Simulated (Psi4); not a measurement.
**Si2H6 (SMILES [SiH3][SiH3]) at PBE/aug-cc-pVDZ**

What is the vertical singlet–triplet gap of Si2H6 at PBE/aug-cc-pVDZ? 

The calculation is run with Psi4 1.11.

## (1) The structure to begin with

Si2H6 has 8 atoms, charge 0, and is taken as a singlet. SMILES: `[SiH3][SiH3]`. The shape is that of a PBE0-D4/def2-TZVP optimisation.

Bond lengths: Si1–Si2 2.338 Å, Si1–H3 1.488 Å, Si1–H4 1.488 Å, Si1–H5 1.488 Å, Si2–H6 1.488 Å, Si2–H7 1.488 Å, Si2–H8 1.488 Å. Some angles: Si1–Si2–H6 110.3°, Si1–Si2–H7 110.3°, Si1–Si2–H8 110.3°, Si2–Si1–H3 110.3°, Si2–Si1–H4 110.3°, Si2–Si1–H5 110.3°, H6–Si2–H7 108.7°, H6–Si2–H8 108.7°, H7–Si2–H8 108.7°, H3–Si1–H4 108.7°.

## (2) Energy and forces at PBE/aug-cc-pVDZ

File calc.in:

```
memory 1.6 GB

molecule {
  Si
  Si 1 R2
  H 1 R3 2 A3
  H 1 R4 3 A4 2 D4
  H 1 R5 4 A5 3 D5
  H 2 R6 1 A6 4 D6
  H 2 R7 6 A7 1 D7
  H 2 R8 6 A8 7 D8

  R2 = 2.338474
  R3 = 1.487642
  A3 = 110.27517
  R4 = 1.487603
  A4 = 108.6533
  D4 = -120.97328
  R5 = 1.487604
  A5 = 108.65663
  D5 = 118.054
  R6 = 1.487563
  A6 = 110.27548
  D6 = 179.84798
  R7 = 1.487654
  A7 = 108.65434
  D7 = 120.97376
  R8 = 1.48759
  A8 = 108.6583
  D8 = 118.05217
  units angstrom
  symmetry c1
  no_reorient
  no_com
}

set globals {
  basis aug-cc-pVDZ
  reference rks
  puream true
  e_convergence 1e-09
  d_convergence 1e-08
  scf_type pk
  dft_radial_points 99
  dft_spherical_points 590
}

gradient('pbe')
```

On the command line:

```console
$ psi4 -n 1 calc.in calc.out
```

calc.out:

```text
[...]
  Running in c1 symmetry.
[...]
  Nuclear repulsion =   90.773086010149129
[...]
  Multiplicity = 1
[...]
  Nalpha       = 17
  Nbeta        = 17
[...]
    Number of basis functions: 108
[...]
   @RKS iter   1:  -582.13478148139893   -3.38995e-01   3.24719e-03 DIIS/ADIIS
[...]
   @RKS iter   8:  -582.24756782909446   -4.52474e-11   7.07596e-09 DIIS
[...]
    Orbital Energies [Eh]
    ---------------------
    Doubly Occupied:
       1A    -65.426652     2A    -65.426648     3A     -5.060007
       4A     -5.059991     5A     -3.471404     6A     -3.470984
       7A     -3.470984     8A     -3.470943     9A     -3.470943
      10A     -3.470826    11A     -0.518066    12A     -0.458949
      13A     -0.326669    14A     -0.326663    15A     -0.302477
      16A     -0.302470    17A     -0.267614
[...]
  @RKS Final Energy:  -582.24756782909446
   => Energetics <=
    Nuclear Repulsion Energy =             90.7730860101491288
    One-Electron Energy =                -986.4764715805406468
    Two-Electron Energy =                 357.1249940643507443
    DFT Exchange-Correlation Energy =     -43.6691763230536694
    Empirical Dispersion Energy =           0.0000000000000000
    VV10 Nonlocal Energy =                  0.0000000000000000
    Total Energy =                       -582.2475678290944643
[...]
 Multipole Moments:
 ------------------------------------------------------------------------------------
     Multipole            Electronic (a.u.)      Nuclear  (a.u.)        Total (a.u.)
 ------------------------------------------------------------------------------------
 L = 1.  Multiply by 2.5417464519 to convert [e a0] to [Debye]
 Dipole X            :         -0.0001732            0.0001177           -0.0000555
 Dipole Y            :         -0.0001253            0.0000874           -0.0000379
 Dipole Z            :          0.0000196           -0.0000104            0.0000092
 Magnitude           :                                                    0.0000679
[...]
  -Total Gradient:
     Atom            X                  Y                   Z
    ------   -----------------  -----------------  -----------------
       1       -0.000001152895    -0.000014625779    -0.003212065589
       2       -0.000028504326    -0.000005865071     0.003216724855
       3       -0.000001207839    -0.006625340117     0.002511050632
       4       -0.005746559146     0.003321992674     0.002515257809
       5        0.005748933867     0.003317335805     0.002516077850
       6        0.005752888535    -0.003336569203    -0.002520974373
       7       -0.005741741870    -0.003299035598    -0.002508144890
       8        0.000017345872     0.006642116249    -0.002517926831
[...]
```

It took 86 s on 1 thread of Intel Xeon Platinum 8259CL at 2.50GHz (Skylake/Cascade Lake), shared host; peak memory 0.68 GiB.

## (3) The triplet at the same level

File calc.inp:

```
memory 1600 MB

molecule mol {
  0 3
  Si    -0.340500     0.490200    -1.004900
  Si     0.363500    -0.504400     0.991000
  H      0.833900     0.948200    -1.794900
  H     -1.112900    -0.483900    -1.821900
  H     -1.208000     1.664100    -0.717900
  H      1.139000     0.468600     1.806300
  H      1.228100    -1.680500     0.704000
  H     -0.811000    -0.959200     1.782600
  units angstrom
  symmetry c1
  no_reorient
  no_com
}

set globals {
  basis aug-cc-pVDZ
  reference uks
  puream true
  e_convergence 1e-09
  d_convergence 1e-08
  scf_type pk
  dft_radial_points 99
  dft_spherical_points 590
  maxiter 100
}

E, wfn = gradient('pbe', return_wfn=True)
oeprop(wfn, 'DIPOLE', 'WIBERG_LOWDIN_INDICES', 'QUADRUPOLE', title='PBE')
```

On the command line:

```console
$ psi4 -n 1 calc.inp calc.out
```

calc.out:

```text
[...]
  Running in c1 symmetry.
[...]
  Nuclear repulsion =   90.773081159957187
[...]
  Multiplicity = 3
[...]
  Nalpha       = 18
  Nbeta        = 16
[...]
    Number of basis functions: 108
[...]
   @UKS iter   1:  -581.92206930108443   -1.26283e-01   2.88856e-03 DIIS/ADIIS
[...]
   @UKS iter  24:  -582.01475495811053   -3.29692e-12   1.95175e-09 DIIS
[...]
   @S^2 Observed:                2.004229339E+00
[...]
  @UKS Final Energy:  -582.01475495811053
   => Energetics <=
    Nuclear Repulsion Energy =             90.7730811599571865
    One-Electron Energy =                -985.1870868312689709
    Two-Electron Energy =                 356.0325098173253764
    DFT Exchange-Correlation Energy =     -43.6332591041241216
    Empirical Dispersion Energy =           0.0000000000000000
    VV10 Nonlocal Energy =                  0.0000000000000000
    Total Energy =                       -582.0147549581105295
[...]
  -Total Gradient:
     Atom            X                  Y                   Z
    ------   -----------------  -----------------  -----------------
       1        0.007367194031     0.001994602163     0.013092209179
       2       -0.007662480374    -0.001879632546    -0.012925895522
       3       -0.015008954467    -0.012182303513     0.009555437602
       4        0.002120041490     0.011329046373    -0.003621562044
       5        0.007692711398    -0.020139660994    -0.002297608580
       6       -0.002097158088    -0.011348489684     0.003598796205
       7       -0.007510706928     0.020124817092     0.002294666366
       8        0.015099362907     0.012101635940    -0.009696057745
[...]
 Multipole Moments:
 ------------------------------------------------------------------------------------
     Multipole            Electronic (a.u.)      Nuclear  (a.u.)        Total (a.u.)
 ------------------------------------------------------------------------------------
 L = 1.  Multiply by 2.5417464519 to convert [e a0] to [Debye]
 Dipole X            :         -0.7402788            0.7390719           -0.0012069
 Dipole Y            :          0.4568265           -0.4563689            0.0004577
 Dipole Z            :          0.4473352           -0.4467313            0.0006040
 Magnitude           :                                                    0.0014251
 L = 2.  Multiply by 1.3450342976 to convert [e a0^2] to [Debye ang]
 Quadrupole XX       :        -62.2000523           36.8872650          -25.3127873
 Quadrupole XY       :         23.1461592          -22.6292913            0.5168679
[...]
```

Run time: 2.9 min. Hardware: 1 thread of Intel Xeon Platinum 8259CL at 2.50GHz (Skylake/Cascade Lake), shared host; peak memory 0.69 GiB.

## (4) Results

Level: PBE/aug-cc-pVDZ.

| quantity | value |
| --- | --- |
| singlet: total energy | -582.24757 Eh |
| singlet: dipole moment | 0.00 D |
| singlet: HOMO energy | -7.28 eV |
| singlet: LUMO energy | -0.63 eV |
| singlet: HOMO–LUMO gap | 6.65 eV |
| singlet: largest force on an atom | 0.366 eV/Å |
| triplet: total energy | -582.01475 Eh |
| triplet: dipole moment | 0.00 D |
| triplet: HOMO energy (highest over α and β) | -1.43 eV |
| triplet: ⟨S²⟩ | 2.004 |
| triplet: largest force on an atom | 1.115 eV/Å |
| vertical energy of the triplet above the singlet | 6.335 eV |

In words: At this shape the triplet lies 6.34 eV (146 kcal/mol) above the singlet. The largest force (singlet) is 0.37 eV/Å: the shape isn't a stationary point for this species at this level.
